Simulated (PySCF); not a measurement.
Order these species by their calculated properties.

All species are isolated and taken at one optimised geometry (atoms past krypton carry core potentials, spin–orbit coupling is left out). Electronic properties by PySCF.

The conformers computed, where there is a choice (atom-mapped SMILES and torsion angles):
- `[CH3:1][CH2:2][S+:3]([CH3:4])([CH3:5])=[O:6]`: C1–C2–S3–C4 175°
- `[CH3:1][P:2]([CH3:3])[c:4]1[cH:5][cH:6][cH:7][cH:8][cH:9]1`: C1–P2–C4–C5 -76°
- `[F:1][CH:2]([F:3])[CH:4]([F:5])[F:6]`: F1–C2–C4–F5 -70°
- `[SiH3:1][S:2][GeH2:3][SH:4]`: Si1–S2–Ge3–S4 46°, H–S4–Ge3–S2 57°

The conformers of `C1=C[C@H]2C=C[C@@H]1C2` aren't listed.

**Question.** Rank by HOMO energy, highest first (CAM-B3LYP/def2-SVPD at PBE0-D3(BJ)/def2-SVP geometries).
A. `C1[C@H]([C@@H]2[C@H]1C2)C#C`
B. `O=[S+](C)(CC)C`
C. `[SiH3][S][GeH2][SH]`
D. `C1=C[C@H]2C[C@@H]1C=C2`
E. `CP(C)c1ccccc1`
F. `[CH3][SnH]([CH3])[F]`
G. `FC(F)C(F)F`

**Answer.** E (-7.50 eV), D (-7.81 eV), C (-8.67 eV), A (-8.88 eV), F (-9.71 eV), G (-11.61 eV), B (-15.24 eV).

**Question.** Rank by vertical ionisation energy, highest first (ΔSCF CAM-B3LYP/def2-SVPD at PBE0-D3(BJ)/def2-SVP geometries).
A. `CC[S+](C)(C)=O`
B. `C1=C[C@H]2C=C[C@@H]1C2`
C. `FC(C(F)F)F`
D. `CP(C)c1ccccc1`
E. `[SiH3][S][GeH2][SH]`
F. `[CH3][SnH]([CH3])[F]`

**Answer.** A (16.02 eV), C (12.85 eV), F (10.53 eV), E (9.39 eV), B (8.60 eV), D (8.11 eV).

**Question.** Rank by lowest triplet excitation (Tamm–Dancoff), highest first (TDA CAM-B3LYP/def2-SVPD at PBE0-D3(BJ)/def2-SVP geometries).
A. `CC[S+](C)(C)=O`
B. `CP(C)c1ccccc1`
C. `FC(F)C(F)F`
D. `[H][Sn]([CH3])([CH3])[F]`
E. `[SiH3][S][GeH2][SH]`
F. `C1=C[C@H]2C=C[C@@H]1C2`

**Answer.** C (9.00 eV), A (7.31 eV), D (6.66 eV), E (5.06 eV), B (3.92 eV), F (3.53 eV).

**Question.** By how much do the two ends of that ranking differ?

**Answer.** By 5.47 eV, between `FC(F)C(F)F` and `C1=C[C@H]2C=C[C@@H]1C2`.

**Question.** Rank by static isotropic polarisability, lowest first (CAM-B3LYP/def2-SVPD at PBE0-D3(BJ)/def2-SVP geometries).
A. `CC[S+](C)(C)=O`
B. `C1=C[C@H]2C=C[C@@H]1C2`
C. `[H][Sn]([CH3])([CH3])[F]`
D. `CP(C)c1ccccc1`
E. `FC(F)C(F)F`
F. `[SiH3][S][GeH2][SH]`
G. `C#C[C@@H]1C[C@@H]2C[C@@H]21`

**Answer.** E (30.2 au), C (64.6 au), A (68.4 au), B (71.7 au), G (74.8 au), F (101.3 au), D (120.2 au).

**Question.** Rank by HOMO–LUMO gap, lowest first (CAM-B3LYP/def2-SVPD at PBE0-D3(BJ)/def2-SVP geometries).
A. `[H][Sn]([CH3])([CH3])[F]`
B. `C[S+](C)(CC)=O`
C. `[SiH3][S][GeH2][SH]`
D. `C1=C[C@H]2C=C[C@@H]1C2`
E. `C#C[C@@H]1C[C@@H]2C[C@@H]21`
F. `CP(C)c1ccccc1`

**Answer.** F (8.07 eV), D (8.56 eV), C (8.84 eV), E (10.31 eV), A (10.49 eV), B (11.76 eV).

**Question.** Rank by dipole moment, highest first (CAM-B3LYP/def2-SVPD at PBE0-D3(BJ)/def2-SVP geometries).
A. `c1ccc(P(C)C)cc1`
B. `[C@@H]1(C#C)C[C@H]2[C@@H]1C2`
C. `FC(F)C(F)F`
D. `[H][Sn]([CH3])([CH3])[F]`

**Answer.** D (3.40 D), C (2.45 D), A (1.23 D), B (0.96 D).

**Question.** By how much do the two ends of that ranking differ?

**Answer.** By 2.44 D, between `[H][Sn]([CH3])([CH3])[F]` and `C#C[C@@H]1C[C@@H]2C[C@@H]21`.

Time and hardware: 7 timed runs behind this (TDDFT CAM-B3LYP/def2-SVPD; inputs of 8 to 20 atoms) took 23 s to 3.5 min of wall time each (median 85 s), on one thread of AMD EPYC 7R13 or Arm Neoverse V2 (where recorded). Some hosts were shared, so the times are rough.
